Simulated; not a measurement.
Molecule: NH$_{3}$ (charge 0, triplet). 
Geometry from a B3LYP-D3(BJ)/def2-TZVP optimisation:
```
N
H 1 1.1010
H 1 1.1010 2 120.00
H 1 1.1010 2 120.00 3 180.00
```
Charge 0, spin multiplicity 3.

Total electronic energies in hartree. Conventions: valence correlation only, UHF/UKS for unpaired electrons, spin-orbit terms neglected. Non-relativistic. CBS marks a two-point X^-3 extrapolation of the correlation energy; Hartree-Fock from the larger set. The bracket is a focal-point correction in the basis named.

```
level                                                     program  energy (Eh)
-------------------------------------------------  --------------  -----------
HF/def2-SVP                                               unnamed            …
PBE-D3(BJ)/def2-TZVPD                             unnamed + dftd3    -56.31929
revPBE/def2-TZVPD                                         unnamed    -56.37644
r2SCAN/def2-TZVPD                                         unnamed    -56.35700
PBE0-D4/def2-TZVPD                                unnamed + dftd4    -56.31957
BHLYP-D3(BJ)/def2-TZVPD                           unnamed + dftd3    -56.34945
LC-wPBE-D3(BJ)/def2-TZVPD                         unnamed + dftd3    -56.34396
LC-wPBE/def2-TZVPD                                        unnamed    -56.34338
MP2/6-31G*                                                unnamed    -56.12566
MP2/CBS(cc-pVTZ,cc-pVQZ)                                  unnamed     -56.2657
RI-MP2/cc-pVTZ                                            unnamed            …
RI-MP2/def2-TZVPPD                                        unnamed            …
RI-MP2/CBS(def2-TZVPPD,def2-QZVPPD)                       unnamed     -56.2725
SCS-MP2/6-31G*                                            unnamed    -56.12330
CCSD/def2-TZVPPD                                          unnamed    -56.26627
CCSD/CBS(def2-TZVPP,def2-QZVPP)                           unnamed     -56.2834
CCSD(T)/6-31G                                             unnamed    -56.08205
CCSD(T)/aug-cc-pVTZ                                       unnamed    -56.27836
CCSD(T)/cc-pVQZ                                           unnamed    -56.28160
CCSD(T) with core electrons/cc-pwCVTZ                     unnamed    -56.31339
RI-MP2/CBS(cc-pVTZ,cc-pVQZ)+[CCSD(T)-MP2]/cc-pVQZ         unnamed     -56.2906
CCSD(T)/CBS(aug-cc-pVTZ,aug-cc-pVQZ)                      unnamed     -56.2988
CCSD(T)/CBS(cc-pVTZ,cc-pVQZ)                              unnamed     -56.2898
```

Problem. Some entries are withheld; supply them.

Solution. 
- HF/def2-SVP, energy (Eh): -55.95317
- RI-MP2/cc-pVTZ, energy (Eh): -56.23394
- RI-MP2/def2-TZVPPD, energy (Eh): -56.24675
